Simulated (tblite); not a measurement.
Compound: C3H5Cl (charge +1 and doublet state).
Atom-mapped SMILES: `[CH2:1][CH+:2][CH2:3][Cl:4]` (hydrogens: H5, H6 on C1; H7 on C2; H8, H9 on C3)

Geometry (GFN2-xTB, Å), atoms numbered from 1 in this order:
```
atom  x, y, z in Å
C1    -1.2660   -0.1947    0.5928
C2    -0.3415    0.4632   -0.1319
C3     1.0321    0.0225   -0.4086
Cl4    1.6729   -1.2988    0.5692
H5    -2.2117    0.2583    0.8494
H6    -1.1099   -1.2092    0.9333
H7    -0.6036    1.4063   -0.6045
H8     1.7529    0.8558   -0.3580
H9     1.0884   -0.2975   -1.4669
```

The geometry is computed with GFN2-xTB (gas phase). This method treats the open shell by occupation alone, without spin polarisation.

Masses are those of the commonest isotopes; rigid-rotor values at the optimised geometry. The values belong to one conformer with, in the numbering `[CH2:1][CH+:2][CH2:3][Cl:4]`, H–C1–C2–C3 172° and -9°, C1–C2–C3–Cl4 -15°.

(1) What are A, B and C (MHz)?

(2) What kind of rotor is it?

(3) What does the inertial defect say?

(4) Give the other two planar moments, Paa and Pbb, and the rms extents of the mass along the axes.

Answers

(1) Ia = 35.97, Ib = 135.66, Ic = 167.88 u·Å²; 505379 MHz·u·Å²/I gives A = 14049, B = 3725, C = 3010 MHz.

(2) An asymmetric top; Ray's κ = -0.870.

(3) Not planar: Δ = Ic − Ia − Ib = -3.76 u·Å². For a rigid frame Δ = −2 Σ m c², so Σ m c² = 1.88 u·Å² lies off the ab plane: 1.75 from hydrogen and 0.13 from heavier atoms. The atom farthest from that plane is 1.04 Å away.

(4) Paa = Σ m a² = (Ib + Ic − Ia)/2 = 133.78 and Pbb = Σ m b² = (Ia + Ic − Ib)/2 = 34.09 u·Å². With the mass M = 76.01 u, the rms extents √(P/M) along a, b and c are 1.33, 0.67, 0.16 Å.

For this open shell read J as N, the rotation without spin; fine and hyperfine splittings come on top. Its GFN2-xTB frequencies are all real (lowest 127 cm⁻¹). No vibrational averaging or centrifugal distortion is included, and the geometry carries the error of its method.

Wall-clock times with 9 atoms in the input: GFN2-xTB harmonic vibrations run, 0.1 s; GFN2-xTB geometry optimisation, 0.19 s. They ran on one thread of Intel Xeon 6975P-C. Each time covers all that its run computed. The hosts were shared with other jobs, which can slow a run.
